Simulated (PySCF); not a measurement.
The scaffold CF3-X carries different groups X. Gas-phase values, no solvent. Strings in code marks are SMILES. All members: neutral, multiplicity 1. Level: ωB97X-D3(BJ)/def2-TZVP // B3LYP-D3(BJ)/def2-TZVP (PySCF). Delta-SCF ions had no search for a lower state.  The removal energy is E(N − 1 electrons) − E(N electrons) at the parent's geometry; ε(HOMO) is measured against the vacuum level.

| species | −ε(HOMO) (eV) | vertical ionisation energy (Delta-SCF) (eV) |
|---|---|---|
| `FC(F)(F)[SeH]` | 10.13 | 10.31 |
| `FC(F)(F)Br` | 11.70 | 12.00 |
| `F[C](F)(F)[GeH3]` | 11.84 | 11.90 |
| `FC(F)(F)Cl` | 12.65 | withheld |
| `OC(F)(F)F` | 13.24 | 13.78 |
| `CC(F)(F)F` | 13.53 | 13.76 |
| `FC(F)F` | 14.02 | 14.63 |

Fit vertical ionisation energy (Delta-SCF) = a + b·x to the 6 complete rows by least squares, with x = −ε(HOMO) in eV. Give a, b and the rms residual, and predict the withheld value.

Means of the 6 rows: x̄ = 12.41, ȳ = 12.73 eV. Σ(x − x̄)² = 10.563 and Σ(x − x̄)(y − ȳ) = 11.593, so b = 1.098 and a = ȳ − b·x̄ = -0.896 eV. The rms residual is 0.146 eV. At x = 12.65 the line gives 12.99 eV. The run for `FC(F)(F)Cl` gave 13.08 eV, so the line is off by 0.09 eV, within twice the rms residual.

Codes: PySCF.
